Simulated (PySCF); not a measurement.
## Computed properties of trifluoromethane (CHF3), SMILES FC(F)F

CHF3, SMILES FC(F)F. Coordinates come from a PBE0-D3(BJ)/def2-TZVP optimisation. The values are those of a single conformer. All values are computed for the isolated molecule unless a solvent is named; none is compared with measurement here.

**Structure.** The optimised structure has C3v symmetry. All 9 harmonic modes at PBE0-D3(BJ)/def2-TZVP (PySCF) are real, so it is a minimum. With heavy atoms numbered as in [F:1][CH:2]([F:3])[F:4], the shortest bond between them is F1–C2 at 1.331 Å and the longest C2–F4 at 1.331 Å.

**Vibrations.** The strongest infrared lines (harmonic, unscaled, degenerate partners summed) lie at 1181 cm⁻¹ (581 km/mol, C 54 %, F 32 %, H 14 %), 1397 cm⁻¹ (110 km/mol, H 79 %, C 20 %), 1159 cm⁻¹ (101 km/mol, C 57 %, F 38 %). The softest mode is at 510 cm⁻¹ and the zero-point energy is 16.0 kcal/mol.

**Electronic structure.** CAM-B3LYP/def2-TZVPD (PySCF) places the frontier levels at -13.00 and 0.90 eV, a gap of 13.90 eV, and gives a dipole moment of 1.64 D and a mean polarisability of 18.7 bohr³.

**Excitations.** TDA-ωB97X/def2-SVPD (PySCF) has S1 at 11.58 eV (107 nm, f = 0.026, weak); the most intense of the 10 singlets computed lies at 13.11 eV (f = 0.34). Strengths of degenerate partners are summed. T1 (TDA) is at 11.09 eV, 0.49 eV under S1. No vertical singlet excitation falls in the visible range (under 3.1 eV).

**NMR.** GIAO shifts at PBE0/pcSseg-2 (PySCF) (non-relativistic, atoms alike by connectivity averaged): ¹³C at 128.2 ppm against TMS; ¹H at 6.5 ppm against TMS; ¹⁹F at -97.0 ppm against CFCl3.
